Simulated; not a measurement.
The input, for the program:

```yaml
crystal:
  periodic: [false, false, false]
  atoms:
    - {symbol: Al, position_ang: [0.000000, 0.000000, 0.000000]}
    - {symbol: P, position_ang: [0.000000, 0.000000, 2.125600]}
basis:
  gaussian: {orbitals: "6-31++G**"}
magnetization: {spin_polarized: true, initial_magnetization: 0}
hamiltonian: {xc: hf}
output: {orbitals: {seedname: orbitals}}
```

```sh
$ dft run in.yaml --threads 1 --pin off --events-out ev --progress --plain --max-ram 2393MiB
```

Question: Roughly how long does this take on 1 thread of Arm Neoverse V1, shared host, and how much host memory?

Answer: 3 s wall and 0.08 GiB.

```
375 factors; integrals over basis functions are off by at most 1.3e-3 eV
mean field evaluation 1: about -15848.4508 eV, gradient 1.4e1 eV
mean field evaluation 2: about -15848.4670 eV, gradient 1.4e1 eV
mean field evaluation 4: about -15850.5839 eV, gradient 7.3e-1 eV
mean field evaluation 8: about -15850.6017 eV, gradient 8.1e-3 eV
mean field evaluation 16: about -15850.7220 eV, gradient 8.6e-1 eV
mean field evaluation 32: about -15852.2394 eV, gradient 3.0e-5 eV
mean field evaluation 64: about -15851.1584 eV, gradient 4.3e-1 eV
mean field evaluation 96: about -15851.0396 eV, gradient 8.7e0 eV
mean field evaluation 128: about -15852.1489 eV, gradient 4.2e-1 eV
mean field evaluation 160: about -15852.2327 eV, gradient 1.3e-1 eV
mean field evaluation 192: about -15852.1104 eV, gradient 1.9e-1 eV
mean field evaluation 224: about -15848.6232 eV, gradient 1.5e1 eV
mean field evaluation 256: about -15852.2108 eV, gradient 2.6e-1 eV
mean field evaluation 288: about -15852.1819 eV, gradient 7.1e-1 eV
mean field evaluation 320: about -15848.6309 eV, gradient 6.4e0 eV
mean field evaluation 352: about -15851.9892 eV, gradient 4.0e-1 eV
mean field evaluation 384: about -15850.6017 eV, gradient 6.0e-5 eV
mean field evaluation 416: about -15831.9450 eV, gradient 2.3e1 eV
mean field evaluation 448: about -15848.5279 eV, gradient 8.8e0 eV
mean field -15852.23940602 eV, -582.5590531375 hartree, gradient 2.1e-5 eV, S^2 1.062923; 15 other end points of the search recorded, 0 dependent functions left out
reference -15852.23940602 eV, -582.5590531375 hartree; 14, 14 occupied and 32, 32 virtual orbitals, 375 factors
Total energy: -15852.23940602 eV, -582.5590531375 hartree
```
